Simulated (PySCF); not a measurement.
Zinc-blende MgTe (metastable phase), treated with G0W0@PBE (GTH pseudopotentials, Gaussian basis, analytic continuation; PySCF).

The same calculation (at the measured cell, 33.076 Å³/atom) with different numerical settings; throughout: k mesh 2×2×2:

```
run  basis  gap over the k-points evaluated (eV)
---  -----  ------------------------------------
1       DZ                                 3.238
3       QZ                                   [?]
```

Q: Complete the blanks.

A: 
- 3, gap over the k-points evaluated (eV): 3.397

In the column gap over the k-points evaluated (eV) the first row differs from the last by -0.159.

The last row is no converged limit: the 2×2×2 k mesh is coarse and not extrapolated, so the gaps carry a finite-size error that the basis doesn't remove.

Spin–orbit coupling is not included.
